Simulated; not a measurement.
**Telling isomers of C2H5O− apart by their spectra**

These gas-phase data were calculated for one isomer of C2H5O− at PBE-D3(BJ)/def2-SVPD (harmonic, unscaled wavenumbers; equilibrium rotational constants with average atomic masses):

```
rotational constants            : 38.15, 9.546, 8.467 GHz
all wavenumbers above 1500 cm⁻¹ : 2996, 2967, 2867, 2464, 2384
```

Candidates:

(1) `C[CH-]O`, a singlet
(2) `[CH2-]CO`, a singlet
(3) `CC[O-]`, a singlet

Assign the data to one candidate and say why.

Candidate (3). No mode falls between 3300 and 4000 cm⁻¹, where the O–H stretch of (1), (2) would stand.

The same quantities for all candidates:

```tsv
	rotational constants (GHz)	wavenumbers above 1500 cm⁻¹	E above the lowest, PBE-D3(BJ)/def2-SVPD (kcal/mol)
(1)	37.75, 9.128, 8.081	3821, 2949, 2878, 2779, 2598	40.0
(2)	37.1, 9.315, 8.259	3451, 3040, 2977, 2867, 2835	25.3
(3)	38.15, 9.546, 8.467	2996, 2967, 2867, 2464, 2384	0.0
```

Each candidate is one conformer. Programs: an electronic-structure code.

Cost: 6 timed runs behind this (inputs of 8 atoms) took 4.5 to 28 s of wall time each (median 17 s), on 2 threads of Arm Neoverse V2. The hosts were shared with other jobs. The program was a development build.
